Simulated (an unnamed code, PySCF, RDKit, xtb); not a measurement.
**NSF3: from the formula to a structure**

Given the formula NSF3 and nothing else, which arrangement of the atoms is the most stable in the gas at 298.15 K, and what are its properties?

The funnel: GFN2-xTB relaxations, single points with a density functional, relaxations at B3LYP-D3(BJ)/6-311G**, harmonic vibrations, and a last energy at a higher level. All values are calculated.

3 further runs of the same task are left out: 3 set aside as unsound or not needed.

**1. Possible bonding patterns**

All bonding patterns within simple valence rules are listed by program: one Lewis structure each, at most two rings and one unusual centre or charged pair. O–O, O–halogen and N–halogen bonds and N–N–N chains are not drawn. That gives 1 candidate.

| label | SMILES | spin |
| --- | --- | --- |
| c262 | N#S(F)(F)F | singlet |

Candidates are built by distance geometry, with a force field where one applies, in up to four conformers (letters a to d). 4 starts with atoms placed at random are added, to find patterns that the rules miss.

**2. Search with GFN2-xTB**

All 5 starts are relaxed the same way. One of them, c634 (atoms placed at random), in full:

Contents of start.xyz:

```xyz
5
c634
F     -1.168850    -1.314310     0.421830
F      0.053380    -1.545390    -0.436470
F     -0.417760    -1.094160     1.353300
N      0.216910     0.391610    -1.189620
S      1.504560    -0.544810     0.615420
```

Run with:

```bash
$ xtb start.xyz --gfn 2 --opt
```

Output, cut to the lines that bear on the results:

```text
* xtb version 6.7.1
[...]
          :  # basis functions                  26          :
[...]
          :  # electrons                        32          :
[...]
          :  Hamiltonian                  GFN2-xTB          :
[...]
          :  net charge                          0          :
          :  unpaired electrons                  0          :
[...]
   *** convergence criteria satisfied after 70 iterations ***
[...]
   *** GEOMETRY OPTIMIZATION CONVERGED AFTER 19 ITERATIONS ***
[...]
   *** convergence criteria satisfied after 3 iterations ***
[...]
         ::                     SUMMARY                     ::
         :::::::::::::::::::::::::::::::::::::::::::::::::::::
         :: total energy             -20.156725649947 Eh    ::
         :: gradient norm              0.000668914426 Eh/a0 ::
         :: HOMO-LUMO gap              1.551971343118 eV    ::
         ::.................................................::
         :: SCC energy               -20.212835474367 Eh    ::
         :: -> isotropic ES            0.032339050873 Eh    ::
         :: -> anisotropic ES          0.003611226736 Eh    ::
         :: -> anisotropic XC         -0.000647629145 Eh    ::
         :: -> dispersion             -0.002163069133 Eh    ::
         :: repulsion energy           0.056109824419 Eh    ::
         :: add. restraining           0.000000000000 Eh    ::
         :: total charge               0.000000000000 e     ::
         :::::::::::::::::::::::::::::::::::::::::::::::::::::
[...]
        16        2.0000           -0.4281974             -11.6518 (HOMO)
        17                         -0.3711635             -10.0999 (LUMO)
[...]
     #   Z          covCN         q      C6AA      α(0)
     1   9 F        0.952     0.007     9.294     3.602
     2   9 F        0.779    -0.356    12.983     4.256
     3   9 F        0.952    -0.007     9.417     3.626
     4   7 N        0.915    -0.307    27.879     7.634
     5  16 S        1.693     0.663   116.848    18.196
[...]
     #   Z sym  total        # sym  WBO       # sym  WBO       # sym  WBO
 ---------------------------------------------------------------------------
     1   9 F    1.000 --     3 F    1.000
     2   9 F    1.044 --     5 S    0.852     4 N    0.191
     3   9 F    1.000 --     1 F    1.000
     4   7 N    2.907 --     5 S    2.716     2 F    0.191
     5  16 S    3.568 --     4 N    2.716     2 F    0.852
 ---------------------------------------------------------------------------
[...]
molecular dipole:
                 x           y           z       tot (Debye)
 q only:        1.052       0.462      -0.005
   full:        1.216       0.130       0.061       3.113
molecular quadrupole (traceless):
[...]
          | TOTAL ENERGY              -20.156725649947 Eh   |
          | GRADIENT NORM               0.000668914426 Eh/α |
          | HOMO-LUMO GAP               1.551971343118 eV   |
           -------------------------------------------------
[...]
```

**3. Distinct minima at GFN2-xTB**

3 of the 5 relaxations converged. 3 distinct structures remain:

| label | start | SMILES after | spin | energy (kcal/mol) | note |
| --- | --- | --- | --- | --- | --- |
| c262a | drawn | N#S(F)(F)F | singlet | 0.0 |  |
| c228 | random | [F][F].[N][S][F] ‡ | singlet | 88.0 | fell apart |
| c634 | random | [F][F].[N][S][F] ‡ | singlet | 88.0 | fell apart |

‡ marks the bonded skeleton alone, with all bonds drawn single: no Lewis structure was assigned that passes a check against the bond lengths.

**4. Screening with a density functional**

A choice of the minima (the low ones first, few conformers of a pattern, up to a cap) and the lowest that fell apart get a single point at r2SCAN-D4/def2-SVP on the tight-binding geometry, and one at HF/STO-3G for comparison. The lowest singlets are also tried as triplets at the same geometry (label ending in t). The first, c262a:

Contents of input.yaml:

```yaml
basis:
  gaussian:
    orbitals: def2-SVP
crystal:
  periodic: [false, false, false]
  atoms:
    - {symbol: F, position_ang: [1.165146, 1.910656, 2.543048]}
    - {symbol: F, position_ang: [0.621010, 1.097239, 0.407252]}
    - {symbol: F, position_ang: [-1.041462, 2.075617, 1.748128]}
    - {symbol: N, position_ang: [-0.233749, -0.367264, 2.476301]}
    - {symbol: S, position_ang: [0.062324, 0.897397, 1.916868]}
hamiltonian:
  xc: {name: r2SCAN}
  dispersion: d4
scf:
  lower_state_search: off
```

Run with:

```bash
$ dft run input.yaml --threads 2 --pin off --max-ram 4350MiB --events-out events.jsonl --progress --plain --runs-dir runs
```

Output, cut to the lines that bear on the results:

```text
Warning: RAYON_NUM_THREADS=2 ignored (pool sized by the plan → 2); use --threads N
Functional definition: r2SCAN
  name "r2SCAN"
[...]
821 factors; their error is unknown
[...]
mean field -20455.87897617 eV, -751.7396868816 hartree, gradient 9.8e-6 eV, S^2 0.000000; 0 other end points of the search recorded, 0 dependent functions left out
reference -20455.87897890 eV, -751.7396869816 hartree; 25, 25 occupied and 49, 49 virtual orbitals, 821 factors
Total energy: -20455.90119478 eV, -751.7405034002 hartree
Checks for a lower state left out: stability, starts, cluster_reference, orbital_swaps, neighbouring_geometries, increment
```

Run time: 2.4 s. Hardware: 2 threads of Intel Xeon at 2.50GHz (Skylake/Cascade Lake), shared host.

Relative energies in kcal/mol, each column from its lowest structure that stays in one piece:

| label | SMILES | spin | GFN2-xTB | HF/STO-3G | r2SCAN-D4/def2-SVP |
| --- | --- | --- | --- | --- | --- |
| c262a | N#S(F)(F)F | singlet | 0.0 | 0.0 | 0.0 |
| c228 | [F][F].[N][S][F] ‡ | singlet | 88.0 | -120.7 | 75.4 |
| c262at | N#S(F)(F)F | triplet | – | – | 118.1 |

‡ marks the bonded skeleton alone, with all bonds drawn single: no Lewis structure was assigned that passes a check against the bond lengths.

**5. Relaxing the best candidates**

2 candidates are relaxed at B3LYP-D3(BJ)/6-311G** (chosen among the lowest in one piece, with other spins of them). The first, c262a:

input.yaml, as its differences from that of step 4:

```diff
@@ -1,4 +1 @@
-basis:
-  gaussian:
-    orbitals: def2-SVP
 crystal:
@@ -11,6 +8,7 @@
     - {symbol: S, position_ang: [0.062324, 0.897397, 1.916868]}
-hamiltonian:
-  xc: {name: r2SCAN}
-  dispersion: d4
-scf:
-  lower_state_search: off
+basis:
+  gaussian: {orbitals: 6-311G_st__st_-spherical.json}
+magnetization: {spin_polarized: false, initial_magnetization: 0}
+hamiltonian: {xc: {name: B3LYP}, dispersion: d3bj}
+scf: {lower_state_search: off}
+relax: {f_tol: 0.003}
```

The basis set 6-311G** is read from a file made from the Basis Set Exchange's data (not shown).

Run with:

```bash
$ dft run input.yaml --threads 2 --pin off --max-ram 4350MiB --events-out events.jsonl --progress --plain --runs-dir runs
```

Output, cut to the lines that bear on the results:

```text
Warning: RAYON_NUM_THREADS=2 ignored (pool sized by the plan → 2); use --threads N
[...]
Functional definition: B3LYP
  name "B3LYP"
[...]
845 factors; their error is unknown
[...]
mean field -20474.68308398 eV, -752.4307250976 hartree, gradient 3.7e-6 eV, S^2 0.000000; 0 other end points of the search recorded, 0 dependent functions left out
[...]
reference -20474.68327853 eV, -752.4307322472 hartree; 25, 25 occupied and 73, 73 virtual orbitals, 845 factors
relax step   1: F+E_penalty+E_count = -20474.83409003 eV  Δ(F+E_penalty+E_count) = +0.000e0 eV  max|allowed force component| = 1.351e0 eV/Å  Δτ_max = 0.0000 Å  (16 SCF iters, accepted)
[...]
relax step   5: F+E_penalty+E_count = -20474.84457780 eV  Δ(F+E_penalty+E_count) = -4.401e-6 eV  max|allowed force component| = 3.109e-3 eV/Å  Δτ_max = 0.0003 Å  (13 SCF iters, accepted)
[...]
relax step   6: F+E_penalty+E_count = -20474.84457970 eV  Δ(F+E_penalty+E_count) = -1.900e-6 eV  max|allowed force component| = 7.197e-5 eV/Å  Δτ_max = 0.0004 Å  (13 SCF iters, accepted)
Total energy: -20474.84477500 eV, -752.4366671331 hartree
Atom 0 at     1.159761     1.908545     2.539087 Å, force    -0.000071     0.000026    -0.000021 eV/Å
Atom 1 at     0.618926     1.097506     0.413202 Å, force    -0.000016     0.000006     0.000042 eV/Å
Atom 2 at    -1.035159     2.072645     1.748433 Å, force     0.000072     0.000016     0.000029 eV/Å
Atom 3 at    -0.234128    -0.370404     2.476710 Å, force     0.000001     0.000024     0.000002 eV/Å
Atom 4 at     0.063869     0.905354     1.914166 Å, force     0.000015    -0.000072    -0.000053 eV/Å
Dipole moment:     0.045752     0.195906    -0.086387 e Å
Checks for a lower state left out: stability, starts, cluster_reference, orbital_swaps, neighbouring_geometries, increment
```

Wall time 19 s (2 threads of Intel Xeon at 2.50GHz (Skylake/Cascade Lake), shared host).

Energy change by step (eV): 0.0000, -0.0070, -0.0105, -0.0105, -0.0105, -0.0105.

After the run. Bond lengths: F1–S5 1.612 Å, F2–S5 1.612 Å, F3–S5 1.612 Å, N4–S5 1.426 Å. Angles: F1–S5–F2 93.0°, F1–S5–F3 93.0°, F1–S5–N4 123.1°, F2–S5–F3 93.0°, F2–S5–N4 123.1°, F3–S5–N4 123.1°.

**6. After refinement**

| label | spin | r2SCAN-D4/def2-SVP (kcal/mol) | B3LYP-D3(BJ)/6-311G**, relaxed (kcal/mol) | time |
| --- | --- | --- | --- | --- |
| c262a | singlet | 0.0 | 0.0 | 19 s |
| c262at | triplet | 118.1 | 30.4 | 3.8 min |

c262a: Bond lengths: F1–S5 1.612 Å, F2–S5 1.612 Å, F3–S5 1.612 Å, N4–S5 1.426 Å. Angles: F1–S5–F2 93.0°, F1–S5–F3 93.0°, F1–S5–N4 123.1°, F2–S5–F3 93.0°, F2–S5–N4 123.1°, F3–S5–N4 123.1°.

c262at: Bond lengths: F1–S5 1.722 Å, F2–S5 1.613 Å, F3–S5 1.722 Å, N4–S5 1.704 Å. Angles: F1–S5–F2 88.1°, F1–S5–F3 170.9°, F1–S5–N4 86.4°, F2–S5–F3 88.1°, F2–S5–N4 103.8°, F3–S5–N4 86.4°.

**7. Are they minima? Harmonic frequencies**

The lowest few in one piece go on as finalists. Harmonic vibrations at B3LYP-D3(BJ)/6-311G** test each finalist and give the zero-point energy and the thermal terms. The first, c262a:

Contents of input.yaml:

```yaml
crystal:
  periodic: [false, false, false]
  atoms:
    - symbol: F
      position_ang: [1.159761, 1.908545, 2.539087]
    - symbol: F
      position_ang: [0.618926, 1.097506, 0.413202]
    - symbol: F
      position_ang: [-1.035159, 2.072645, 1.748433]
    - symbol: "N"
      position_ang: [-0.234128, -0.370404, 2.476710]
    - symbol: S
      position_ang: [0.063869, 0.905354, 1.914166]
basis:
  gaussian:
    orbitals: 6-311G_st__st_-spherical.json
scf:
  lower_state_search: off
phonons: {}
hamiltonian:
  xc: {name: B3LYP}
  dispersion: d3bj
```

The basis set 6-311G** is read from a file made from the Basis Set Exchange's data (not shown).

Run with:

```bash
$ dft run input.yaml --threads 2 --pin off --max-ram 4350MiB --events-out events.jsonl --progress --plain --runs-dir runs
```

Output, cut to the lines that bear on the results:

```text
Warning: RAYON_NUM_THREADS=2 ignored (pool sized by the plan → 2); use --threads N
[... 2 set-up lines as earlier in the session ...]
[...]
845 factors; their error is unknown
[...]
mean field -20474.69346786 eV, -752.4311066981 hartree, gradient 5.8e-6 eV, S^2 0.000000; 0 other end points of the search recorded, 0 dependent functions left out
[...]
reference -20474.69366315 eV, -752.4311138751 hartree; 25, 25 occupied and 73, 73 virtual orbitals, 845 factors
[...]
845 factors; their error is unknown
mean field -20474.69343886 eV, -752.4311056326 hartree, gradient 1.9e-6 eV, S^2 0.000000; 0 other end points of the search recorded, 0 dependent functions left out
[...]
reference -20474.69363413 eV, -752.4311128085 hartree; 25, 25 occupied and 73, 73 virtual orbitals, 845 factors
[...]
845 factors; their error is unknown
[...]
mean field -20474.69332016 eV, -752.4311012702 hartree, gradient 2.2e-6 eV, S^2 0.000000; 0 other end points of the search recorded, 0 dependent functions left out
[...]
reference -20474.69351550 eV, -752.4311084490 hartree; 25, 25 occupied and 73, 73 virtual orbitals, 845 factors
Total energy: -20474.84477418 eV, -752.4366671030 hartree
Atom 0 at     1.159761     1.908545     2.539087 Å, force    -0.000066     0.000036    -0.000012 eV/Å
Atom 1 at     0.618926     1.097506     0.413202 Å, force    -0.000026     0.000007     0.000057 eV/Å
Atom 2 at    -1.035159     2.072645     1.748433 Å, force     0.000077     0.000014     0.000030 eV/Å
Atom 3 at    -0.234128    -0.370404     2.476710 Å, force     0.000002     0.000040     0.000002 eV/Å
Atom 4 at     0.063869     0.905354     1.914166 Å, force     0.000013    -0.000097    -0.000076 eV/Å
Dipole moment:     0.045752     0.195906    -0.086386 e Å
Vibrations: 309.34 309.35 387.85 387.90 466.97 701.21 735.62 735.62 1527.36 cm⁻¹, zero-point energy 0.344752 eV
Checks for a lower state left out: stability, starts, cluster_reference, orbital_swaps, neighbouring_geometries, increment
```

It took 100 s on 2 threads of Intel Xeon at 2.50GHz (Skylake/Cascade Lake), shared host.

**8. Zero-point energy and free-energy terms**

At 298.15 K and 1 atm, ideal gas, rigid rotor and harmonic oscillator:

| label | SMILES | spin | point group | lowest mode (cm⁻¹) | zero-point (kcal/mol) | G − E (kcal/mol) |
| --- | --- | --- | --- | --- | --- | --- |
| c262a | N#S(F)(F)F | singlet | C3v | 309 | 8.0 | -9.2 |
| c262at | [N][S]([F])([F])[F] ‡ | triplet | Cs | 182 | 6.0 | -12.8 |

‡ marks the bonded skeleton alone, with all bonds drawn single: no Lewis structure was assigned that passes a check against the bond lengths.

**9. The final energy**

Single points at CCSD(T)/def2-TZVP on the refined geometries decide the order.

c262a, CCSD(T)/def2-TZVP:

Contents of input.yaml:

```yaml
crystal:
  periodic: [false, false, false]
  atoms:
    - {symbol: F, position_ang: [1.159761, 1.908545, 2.539087]}
    - {symbol: F, position_ang: [0.618926, 1.097506, 0.413202]}
    - {symbol: F, position_ang: [-1.035159, 2.072645, 1.748433]}
    - {symbol: N, position_ang: [-0.234128, -0.370404, 2.476710]}
    - {symbol: S, position_ang: [0.063869, 0.905354, 1.914166]}
basis:
  gaussian:
    orbitals: def2-TZVP
correlation:
  method: ccsd_t
  frozen_orbitals: {F: 1, "N": 1, S: 5}
```

Run with:

```bash
$ dft run input.yaml --threads 2 --pin off --max-ram 4350MiB --events-out events.jsonl --progress --plain --runs-dir runs
```

Output, cut to the lines that bear on the results:

```text
Warning: RAYON_NUM_THREADS=2 ignored (pool sized by the plan → 2); use --threads N
Functional definition: HF
  name "HF"
[...]
1050 factors; integrals over basis functions are off by at most 1.0e-3 eV
[...]
mean field -20416.76361022 eV, -750.3022236962 hartree, gradient 1.9e-6 eV, S^2 0.000000; 0 other end points of the search recorded, 0 dependent functions left out
9 core orbitals not correlated: weight in the atoms' cores, before any rotation towards them, 1.000 or more for the frozen orbitals, at most 0.000 for the correlated occupied ones
reference -20416.76361022 eV, -750.3022236962 hartree; 16, 16 occupied and 136, 136 virtual orbitals, 1050 factors
second order -31.86757794 eV of doubles, -0.00000000 eV of singles
cycle   1  -30.48405452 eV  change     1.4e0 eV  update   1.5e-1
[...]
cycle  10  -31.52847814 eV  change   -3.7e-5 eV  update   2.0e-5
perturbative correction -1.34357476 eV, -0.0493754617 hartree
Total energy: -20449.63566312 eV, -751.5102493587 hartree
```

Run time: 83 s. Hardware: 2 threads of Intel Xeon at 2.50GHz (Skylake/Cascade Lake), shared host; peak memory 1.4 GiB.

**10. c262at at CCSD(T)/def2-TZVP**

Contents of input.yaml:

```yaml
crystal:
  periodic: [false, false, false]
  atoms:
    - symbol: F
      position_ang: [1.664861, 1.319464, 2.601417]
    - symbol: F
      position_ang: [0.630763, 1.278960, 0.524427]
    - symbol: F
      position_ang: [-1.526941, 1.497965, 1.349928]
    - symbol: "N"
      position_ang: [-0.257914, -0.023946, 2.604686]
    - symbol: S
      position_ang: [0.062500, 1.541201, 2.011139]
basis:
  gaussian:
    orbitals: def2-TZVP
magnetization:
  spin_polarized: true
  initial_magnetization: 2
correlation:
  method: ccsd_t
  frozen_orbitals: {F: 1, "N": 1, S: 5}
scf:
  omitted_lower_state_checks: [cluster_reference]
```

Run with:

```bash
$ dft run input.yaml --threads 2 --pin off --max-ram 4350MiB --events-out events.jsonl --progress --plain --runs-dir runs
```

Output, cut to the lines that bear on the results:

```text
Warning: RAYON_NUM_THREADS=2 ignored (pool sized by the plan → 2); use --threads N
[... 2 set-up lines as earlier in the session ...]
[...]
1046 factors; integrals over basis functions are off by at most 8.9e-4 eV
[...]
mean field -20416.58552153 eV, -750.2956790576 hartree, gradient 1.7e-6 eV, S^2 2.022492; 0 other end points of the search recorded, 0 dependent functions left out
9 core orbitals not correlated: weight in the atoms' cores, before any rotation towards them, 1.000 or more for the frozen orbitals, at most 0.000 for the correlated occupied ones
reference -20416.58552153 eV, -750.2956790576 hartree; 17, 15 occupied and 135, 137 virtual orbitals, 1046 factors
second order -29.40820330 eV of doubles, -0.00000000 eV of singles
cycle   1  -28.93886877 eV  change    4.7e-1 eV  update   1.4e-1
[...]
cycle  15  -29.90016757 eV  change   -9.8e-6 eV  update   2.3e-5
perturbative correction -1.14406434 eV, -0.0420435889 hartree
Total energy: -20447.62975344 eV, -751.4365335375 hartree
Checks for a lower state left out: cluster_reference
```

Wall time 6.2 min (2 threads of Intel Xeon at 2.50GHz (Skylake/Cascade Lake), shared host); peak memory 3.6 GiB.

**11. The ranking**

Energies in kcal/mol from c262a; G adds the thermal terms to the CCSD(T)/def2-TZVP energy. The columns left of the relaxed level are at the tight-binding geometries.

| label | SMILES | spin | r2SCAN-D4/def2-SVP | B3LYP-D3(BJ)/6-311G** | HF/def2-TZVP | MP2/def2-TZVP | CCSD(T)/def2-TZVP | G | share at equilibrium | T1 |
| --- | --- | --- | --- | --- | --- | --- | --- | --- | --- | --- |
| c262a | N#S(F)(F)F | singlet | 0.0 | 0.0 | 0.0 | 0.0 | 0.0 | 0.0 | 100.0 % | 0.016 |
| c262at | [N][S]([F])([F])[F] ‡ | triplet | 118.1 | 30.4 | 4.1 | 60.8 | 46.3 | 42.7 | < 0.1 % | 0.019 |

‡ marks the bonded skeleton alone, with all bonds drawn single: no Lewis structure was assigned that passes a check against the bond lengths.

Lowest found: c262a, `N#S(F)(F)F`, a singlet of point group C3v. Bond lengths: F1–S5 1.612 Å, F2–S5 1.612 Å, F3–S5 1.612 Å, N4–S5 1.426 Å. Angles: F1–S5–F2 93.0°, F1–S5–F3 93.0°, F1–S5–N4 123.1°, F2–S5–F3 93.0°, F2–S5–N4 123.1°, F3–S5–N4 123.1°.

```xyz
5

F     1.1598    1.9085    2.5391
F     0.6189    1.0975    0.4132
F    -1.0352    2.0726    1.7484
N    -0.2341   -0.3704    2.4767
S     0.0639    0.9054    1.9142
```

**12. Density, orbitals and dipole (PBE0/def2-TZVPD)**

Contents of input.yaml:

```yaml
basis:
  gaussian: {orbitals: def2-TZVPD}
crystal:
  periodic: [false, false, false]
  atoms:
    - {symbol: F, position_ang: [1.159761, 1.908545, 2.539087]}
    - {symbol: F, position_ang: [0.618926, 1.097506, 0.413202]}
    - {symbol: F, position_ang: [-1.035159, 2.072645, 1.748433]}
    - {symbol: N, position_ang: [-0.234128, -0.370404, 2.476710]}
    - {symbol: S, position_ang: [0.063869, 0.905354, 1.914166]}
hamiltonian: {xc: pbe0}
output: {forces: true, orbitals: {seedname: orbitals}}
```

Run with:

```bash
$ dft run input.yaml --threads 2 --pin off --max-ram 4350MiB --events-out events.jsonl --progress --plain --runs-dir runs
```

Output, cut to the lines that bear on the results:

```text
Warning: RAYON_NUM_THREADS=2 ignored (pool sized by the plan → 2); use --threads N
Functional definition: PBE0
  name "PBE0"
[...]
1085 factors; their error is unknown
[...]
mean field -20464.54280626 eV, -752.0580767646 hartree, gradient 2.3e-5 eV, S^2 0.000000; 0 other end points of the search recorded, 0 dependent functions left out
[...]
reference -20464.54285359 eV, -752.0580785040 hartree; 25, 25 occupied and 178, 178 virtual orbitals, 1085 factors
Total energy: -20464.54285359 eV, -752.0580785040 hartree
Atom 0 at     1.159761     1.908545     2.539087 Å, force    -1.099668    -0.999360    -0.632298 eV/Å
Atom 1 at     0.618926     1.097506     0.413202 Å, force    -0.555968    -0.184024     1.504992 eV/Å
Atom 2 at    -1.035159     2.072645     1.748433 Å, force     1.107108    -1.164398     0.162566 eV/Å
Atom 3 at    -0.234128    -0.370404     2.476710 Å, force     0.259577     1.111483    -0.490137 eV/Å
Atom 4 at     0.063869     0.905354     1.914166 Å, force     0.288952     1.236298    -0.545123 eV/Å
Dipole moment:     0.062444     0.267358    -0.117892 e Å
```

Wall time 11 s (2 threads of Intel Xeon at 2.50GHz (Skylake/Cascade Lake), shared host).

(Part 1 of 2 ends here.)
